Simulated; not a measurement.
Reaction (substitution at a C–S bond): `CCS` + `OC(O)F` → `CCOC(O)F` + H₂S

Computed with an electronic-structure code on PBE0-D4/def2-TZVP structures; ΔE is electronic, products minus reactants. CBS: MP2 limit from def2 TZ/QZ plus the TZ coupled-cluster correction, frozen cores. This one scheme is used for every species. Functionals use def2-TZVPP. One conformer a species, not always the lowest.

`CCS`:

```xyz
9

C    -0.921    0.218    0.179
C     0.318   -0.592   -0.138
S     1.868    0.190    0.383
H    -0.981    0.436    1.247
H    -1.822   -0.328   -0.115
H    -0.916    1.169   -0.357
H     0.308   -1.544    0.398
H     0.379   -0.829   -1.202
H     1.767    1.279   -0.395
```

`OC(O)F`:

```xyz
7

O    -1.060    0.385    0.400
C     0.015    0.037   -0.393
O     1.020   -0.577    0.301
F     0.446    1.214   -0.920
H    -1.416   -0.422    0.785
H    -0.255   -0.629   -1.219
H     1.250   -0.008    1.046
```

`CCOC(O)F`:

Z-matrix (Å, degrees):
```
C
C 1 1.513
H 1 1.090 2 111.6
H 1 1.093 2 109.6 3 120.1
H 1 1.092 2 110.4 3 -120.9
O 2 1.422 1 113.6 3 65.2
H 2 1.092 1 110.4 3 -177.3
H 2 1.098 1 110.7 3 -58.3
C 6 1.371 2 115.5 1 -84.3
O 9 1.370 6 114.1 2 82.1
F 9 1.364 6 105.2 2 -157.7
H 9 1.096 6 112.4 2 -39.9
H 10 0.965 9 107.6 6 49.5
```

H₂S:

```xyz
3

S     0.334    0.522   -0.009
H    -0.354   -0.125    0.944
H     0.020   -0.397   -0.935
```

| level | ΔE (kJ/mol) |
| --- | --- |
| PBE-D4 | 26.5 |
| SCS-MP2/def2-QZVPP | 28.9 |

What does CCSD(T)/CBS give? (Best estimate.)

The calculation gave: +26.7 kJ/mol. The listed levels differ from it by -0.2, 2.2 kJ/mol.

Largest T1 diagnostic among the species: 0.011.

CCSD(T)/CBS has its own doubt, a few kJ/mol and more with outer-core shells, so smaller differences from it don't rank the levels.

Wall-clock times of runs on species here (3 to 13 atoms): PBE0-D4/def2-TZVPP single point (4 runs), 0.25 to 2.1 s each on 2 to 4 threads, plus one NVIDIA H100 GPU for one of the runs; PBE0-D4/def2-TZVP vibrational analysis (3 runs), 2.9 to 60 s each on 2 to 4 threads. They ran on various AMD EPYC, Arm Neoverse and Intel Xeon processors (where recorded). Some hosts and some GPUs were shared, so the times are rough. The program was a development build.
